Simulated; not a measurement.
Compare A (`C[C@H]1C[C@@H]1C`) with its isomer B (`C=CC(C)C`).

Isolated molecules relaxed with PBE0-D4/def2-TZVP; ΔE leaves out vibrations. CCSD(T)/CBS adds triple-zeta CCSD(T) − MP2 to the extrapolated MP2 energy (def2 sets, frozen cores). DFT in def2-TZVPP. B3LYP here is the variant with VWN-RPA as its local correlation; programs differ in this. One conformer a species, not always the lowest.

Problem. Which isomer does CCSD(T)/CBS put lower? Give the gap. (Estimate.)

Solution. The calculation gave: B, by 5.5 kcal/mol.

Problem. Give E(B) − E(A) in kcal/mol with CCSD(T)/def2-TZVPP, B3LYP-D4, B3LYP, B2PLYP, r2SCAN-D4, ωB97M-V, PBE0-D4. (Best estimate.)

Solution. The program gave: CCSD(T)/def2-TZVPP -5.3, B3LYP-D4 -6.3, B3LYP -5.9, B2PLYP -5.4, r2SCAN-D4 -2.7, ωB97M-V -3.4, PBE0-D4 -0.9. None reverses the order clearly.

Largest T1 diagnostic: 0.009.

From PBE to PBE0 (25 % exact exchange), in def2-TZVPP and without D4, E(B) − E(A) moves by +1.4 kcal/mol. In def2-TZVPP, CCSD(T) changes the Hartree–Fock value by +1.9 kcal/mol (the triples alone add −0.3 kcal/mol) and MP2 changes it by +4.3 kcal/mol.

Wall times of runs on species here (15 atoms): PBE0-D4/def2-TZVPP single point (2 runs), 4.7 to 5.5 s each; CCSD(T)/def2-TZVPP single point (2 runs), 13 to 20 min each. They ran on 4 threads of Arm Neoverse N1 or Arm Neoverse V1. The hosts were shared with other jobs. The program was a development build.
